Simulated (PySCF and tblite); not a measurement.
The numbers below are computed, except where a source is named.
System: C5H6, numbered as in [CH:1]1=[CH:2][CH2:3][CH:4]=[CH:5]1.

The path came from a restrained scan, a climbing-image band and a saddle search at GFN2-xTB; energies are PBE0/pcSseg-1 + D3(BJ)//B3LYP-D3(BJ)/def2-SVP, thermal terms GFN2-xTB. Rate constants are transition-state-theory values, counting equivalent paths, without tunnelling. Run with tblite and PySCF.

Tunnelling of the moving H, left out here, will speed the real process.

Problem. What barrier does the shift of H on C3 from C3 to C4 meet, and how fast is it at 298 K?

Solution. The electronic barrier is 25.4 kcal/mol and ΔG‡(298 K) 23.2 kcal/mol, over a Cs saddle with an imaginary mode of 1167i cm⁻¹ (GFN2-xTB). With 4 equivalent paths, k is 0.00024 s⁻¹, a mean lifetime of the start of 1.2 h against this motion.
